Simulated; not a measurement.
Input file:

```yaml
crystal:
  periodic: [false, false, false]
  atoms:
    - {symbol: P, position_ang: [0.000000, 0.000000, 0.000000]}
    - {symbol: P, position_ang: [0.000000, 0.000000, 3.701000]}
basis:
  gaussian: {orbitals: 6-31G}
total_charge: 1
magnetization: {spin_polarized: true, initial_magnetization: 1}
hamiltonian: {xc: {name: PBE}}
correlation: {method: rpa, electrons: outside_noble_gas}
```

```sh
$ dft run in.yaml --threads 1 --pin off --events-out ev --progress --plain --max-ram 2393MiB
```

The program prints:

```
280 factors; integrals over basis functions are off by at most 2.4e-4 eV
mean field evaluation 1: about -18551.5558 eV, gradient 5.1e0 eV
mean field evaluation 2: about -18551.5562 eV, gradient 5.1e0 eV
mean field evaluation 4: about -18552.2667 eV, gradient 1.6e-1 eV
mean field evaluation 8: about -18552.2566 eV, gradient 9.1e-1 eV
mean field evaluation 16: about -18552.2650 eV, gradient 4.6e-6 eV
mean field evaluation 32: about -18553.0139 eV, gradient 1.1e0 eV
mean field evaluation 64: about -18552.3415 eV, gradient 9.3e-3 eV
mean field evaluation 96: about -18551.6717 eV, gradient 7.2e0 eV
mean field evaluation 128: about -18553.1226 eV, gradient 1.2e-3 eV
mean field evaluation 160: about -18552.0455 eV, gradient 1.8e-4 eV
mean field evaluation 192: about -18552.0446 eV, gradient 2.0e-1 eV
mean field evaluation 224: about -18552.3390 eV, gradient 1.1e-1 eV
mean field evaluation 256: about -18552.2592 eV, gradient 2.1e-1 eV
mean field evaluation 288: about -18552.3302 eV, gradient 1.2e-1 eV
mean field evaluation 320: about -18552.9649 eV, gradient 1.6e0 eV
mean field evaluation 352: about -18553.1083 eV, gradient 1.9e-1 eV
mean field evaluation 384: about -18553.1226 eV, gradient 4.0e-3 eV
mean field evaluation 416: about -18550.4247 eV, gradient 7.4e0 eV
mean field evaluation 448: about -18553.1116 eV, gradient 5.4e-1 eV
mean field evaluation 480: about -18550.5622 eV, gradient 4.3e0 eV
mean field evaluation 512: about -18552.8040 eV, gradient 9.7e-1 eV
mean field evaluation 544: about -18553.1225 eV, gradient 1.0e-2 eV
mean field evaluation 576: about -18550.5302 eV, gradient 5.5e0 eV
mean field evaluation 608: about -18551.3479 eV, gradient 1.0e-1 eV
mean field evaluation 640: about -18552.2495 eV, gradient 2.6e-1 eV
mean field evaluation 672: about -18552.3689 eV, gradient 1.6e0 eV
mean field -18553.12262829 eV, -681.8146808315 hartree, gradient 1.8e-8 eV, S^2 2.715038; 29 other end points of the search recorded, 0 dependent functions left out
10 core orbitals not correlated: weight in the atoms' cores, before any rotation towards them, 1.000 or more for the frozen orbitals, at most 0.000 for the correlated occupied ones
reference -18530.86147283 eV, -680.9965984575 hartree; 5, 4 occupied and 11, 12 virtual orbitals, 280 factors
Total energy: -18534.60358434 eV, -681.1341185191 hartree
```

Ran on 1 thread of Arm Neoverse V1, shared host: 19 s wall, 0.16 GiB peak host memory.
